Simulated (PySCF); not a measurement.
C3H4FNO.
SMILES with atom numbers: `[CH2:1]=[C:2]([F:3])[C:4]([NH2:5])=[O:6]` (hydrogens: H7, H8 on C1; H9, H10 on N5)

Method used: TDDFT PBE0/def2-SVPD, vertical, gas phase, core orbitals frozen in the response in PySCF. Isolated species at its GFN2-xTB geometry (one conformer only). Torsions of this conformer, `[CH2:1]=[C:2]([F:3])[C:4]([NH2:5])=[O:6]`: C1–C2–C4–N5 180°, H–N5–C4–C2 180°, H–N5–C4–C2 0°.

Computed states:

| state | E (eV) | f |
| --- | --- | --- |
| S1 | 4.76 | 0.0000 |
| S2 | 6.01 | 0.039 |
| S3 | 6.40 | 0.352 |
| S4 | 7.44 | 0.018 |
| S5 | 7.47 | 0.042 |
| S6 | 7.63 | 0.0000 |

Broadening: Gaussians 0.4 eV wide at half height, area fixed by f = 4.319×10⁻⁹ ∫ε dν̃. The width is an assumption, not a result. The curve ends short of the highest state used, and states not computed would add to its high-energy end.

**Question.** Give the broadened spectrum and its maxima.

**Answer.** 
```json
{"λ (nm)": "176.3", "ε (L mol⁻¹ cm⁻¹)": "200"}
{"λ (nm)": "179.8", "ε (L mol⁻¹ cm⁻¹)": "353"}
{"λ (nm)": "183.3", "ε (L mol⁻¹ cm⁻¹)": "2391"}
{"λ (nm)": "186.7", "ε (L mol⁻¹ cm⁻¹)": "8690"}
{"λ (nm)": "190.2", "ε (L mol⁻¹ cm⁻¹)": "18619"}
{"λ (nm)": "193.7", "ε (L mol⁻¹ cm⁻¹)": "23899"}
{"λ (nm)": "197.2", "ε (L mol⁻¹ cm⁻¹)": "19711"}
{"λ (nm)": "200.7", "ε (L mol⁻¹ cm⁻¹)": "11674"}
{"λ (nm)": "204.1", "ε (L mol⁻¹ cm⁻¹)": "6234"}
{"λ (nm)": "207.6", "ε (L mol⁻¹ cm⁻¹)": "3562"}
{"λ (nm)": "211.1", "ε (L mol⁻¹ cm⁻¹)": "2096"}
{"λ (nm)": "214.6", "ε (L mol⁻¹ cm⁻¹)": "1059"}
{"λ (nm)": "218.1", "ε (L mol⁻¹ cm⁻¹)": "424"}
{"λ (nm)": "221.5", "ε (L mol⁻¹ cm⁻¹)": "138"}
{"λ (nm)": "225.0", "ε (L mol⁻¹ cm⁻¹)": "35"}
{"λ (nm)": "228.5", "ε (L mol⁻¹ cm⁻¹)": "7"}
{"λ (nm)": "232.0", "ε (L mol⁻¹ cm⁻¹)": "1"}
{"λ (nm)": "235.5", "ε (L mol⁻¹ cm⁻¹)": "0"}
{"λ (nm)": "239.0", "ε (L mol⁻¹ cm⁻¹)": "0"}
{"λ (nm)": "242.4", "ε (L mol⁻¹ cm⁻¹)": "0"}
{"λ (nm)": "245.9", "ε (L mol⁻¹ cm⁻¹)": "0"}
{"λ (nm)": "249.4", "ε (L mol⁻¹ cm⁻¹)": "0"}
{"λ (nm)": "252.9", "ε (L mol⁻¹ cm⁻¹)": "0"}
{"λ (nm)": "256.4", "ε (L mol⁻¹ cm⁻¹)": "0"}
{"λ (nm)": "259.8", "ε (L mol⁻¹ cm⁻¹)": "0"}
{"λ (nm)": "263.3", "ε (L mol⁻¹ cm⁻¹)": "0"}
{"λ (nm)": "266.8", "ε (L mol⁻¹ cm⁻¹)": "0"}
{"λ (nm)": "270.3", "ε (L mol⁻¹ cm⁻¹)": "0"}
{"λ (nm)": "273.8", "ε (L mol⁻¹ cm⁻¹)": "0"}
{"λ (nm)": "277.2", "ε (L mol⁻¹ cm⁻¹)": "0"}
{"λ (nm)": "280.7", "ε (L mol⁻¹ cm⁻¹)": "0"}
{"λ (nm)": "284.2", "ε (L mol⁻¹ cm⁻¹)": "0"}
{"λ (nm)": "287.7", "ε (L mol⁻¹ cm⁻¹)": "0"}
{"λ (nm)": "291.2", "ε (L mol⁻¹ cm⁻¹)": "0"}
{"λ (nm)": "294.7", "ε (L mol⁻¹ cm⁻¹)": "0"}
{"λ (nm)": "298.1", "ε (L mol⁻¹ cm⁻¹)": "0"}
```

Maxima: 194 nm (6.40 eV), ε about 24000, made up of S3 (99%) (ε in L mol⁻¹ cm⁻¹; maxima over ε = 5, shares over 10%). At its high-energy end, 7.03 eV, the curve is still rising (ε about 190, from S3, S4 and S5).

**Question.** What would ε be at 6.40 eV, the highest of these maxima, with half the width (0.2 eV)?

**Answer.** About 47400 L mol⁻¹ cm⁻¹ against 23900, a factor of about 1.98; a lone state at its own centre would give exactly 2.

**Question.** Coming from long wavelengths, where does ε first pass 100 L mol⁻¹ cm⁻¹?

**Answer.** At about 222 nm (5.58 eV), 0.82 eV above S1.

**Question.** On this curve, what absorbance would a 10⁻³ mol/L sample give at 222 nm over a 1 cm path?

**Answer.** 222 nm is 5.585 eV, where ε is about 110 L mol⁻¹ cm⁻¹, so A = ε c l ≈ 0.11 (Beer–Lambert, with the gas-phase spectrum and the assumed width).

Hardware: Arm Neoverse V1, one thread, shared host with 32 logical CPUs at a one-minute load of 18. Cost: 17 s of wall time (with the writing of density and orbital grids), 0.67 GiB resident at most.
